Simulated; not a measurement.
Born–Oppenheimer molecular dynamics of CH$_{3}$NSi (6 atoms, charge 0, multiplicity 1). It starts at the highest image of a converged band. Of that band: Neighbouring images differ by up to 1.7 eV, so the band resolves the path poorly. A vibrational analysis at the climbing image gives one clearly imaginary mode, 1595i cm⁻¹: a first-order saddle point.

All numbers below come from RKS PBE0-D4/STO-3G.

| Item | Value |
| --- | --- |
| ensemble | NVE (velocity Verlet) |
| time step | 0.5 fs |
| steps asked | 200 |
| starting velocities drawn for | 100 K |
| seed | 6463 |

First frame:

```xyz
6
Properties=species:S:1:pos:R:3
C -1.076 -0.806 0.015
N 0.279 -1.022 0.445
Si 0.013 0.749 -0.033
H -0.229 -1.577 -0.604
H 0.923 1.137 -1.083
H 0.133 1.456 1.213
```

What does the run give?

The run went to its last step.

```
steps done                                               : 200
time covered                                             : 100 fs
mean temperature over the second half                    : 1896 K
spread of the potential energy over the second half      : 88.2 meV per atom
mean potential energy of the second half above the start : -154.9 meV per atom
```

The conserved energy stayed within 0.82 meV per atom of its start (net change 0.14 meV per atom), so the integration is sound. The kinetic energy rose, since the run started high on the potential surface and went downhill. A run of 0.1 ps of so small a system gives no equilibrium averages. The orbitals stay closed-shell, which can raise the energy where a bond breaks towards radicals; this wasn't checked here. Limits of this set-up: minimal basis.

What happens to the structure?

Between its relaxed ends the band would form N2–H4 and break C1–H4. These pairs go: N2–H4 1.29 → 1.00 Å, C1–H4 1.30 → 1.77 Å. In the last frame they stand as after the step (other bonds may differ from the relaxed reactants and products). It ends as one piece, CH3NSi. Pairs count as bonded within 1.25 times the sum of covalent radii (0.12 Å more for H–H). The details hang on the random start.

How do temperature and energy run in time?


```csv
time (fs),T (K),potential energy less start (eV),conserved less start (meV/atom)
0,100,0.000,0.00
8,618,-0.267,0.12
16,2893,-1.445,-0.17
24,3463,-1.741,-0.35
32,689,-0.304,0.14
40,2295,-1.136,-0.18
48,2569,-1.278,-0.26
56,2500,-1.243,-0.26
64,463,-0.188,0.04
72,3529,-1.778,-0.80
80,3539,-1.779,-0.11
88,1511,-0.733,-0.63
96,615,-0.266,0.03
```

Time of the run: 2.4 min on 1 thread of Arm Neoverse V2, with other jobs on the host, peak memory 0.075 GiB.
